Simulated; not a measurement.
Input file:

```yaml
crystal:
  periodic: [false, false, false]
  atoms:
    - { symbol: Al, position_ang: [-0.391787, 0.020505, 0.965214] }
    - { symbol: H, position_ang: [1.018964, 0.176173, 1.704695] }
    - { symbol: C, position_ang: [1.71918, 0.076218, 0.07511] }
    - { symbol: H, position_ang: [1.69175, -0.904441, -0.436998] }
    - { symbol: H, position_ang: [1.610342, 0.901295, -0.651849] }
    - { symbol: H, position_ang: [2.674444, 0.176998, 0.611275] }
    - { symbol: C, position_ang: [-1.253345, -0.098025, -0.826803] }
    - { symbol: H, position_ang: [-1.921233, -0.975828, -0.868671] }
    - { symbol: H, position_ang: [-1.891412, 0.789394, -0.98453] }
    - { symbol: H, position_ang: [-0.520201, -0.162389, -1.647544] }
basis:
  gaussian: { orbitals: "6-31G*" }
hamiltonian:
  xc: pbe
  dispersion: d4
phonons: {}
```

Run as:

```bash
$ dft run input.yaml --threads 1 --pin off --max-ram 2048MiB --backend cpu --events-out ev --progress --plain --runs-dir out
```

Hardware: 1 thread of Arm Neoverse V1 (shared host).

Problem. Roughly how long does this run take, and how much memory?

Solution. 74 s, with a peak of 0.099 GiB, for 0 ionic steps.
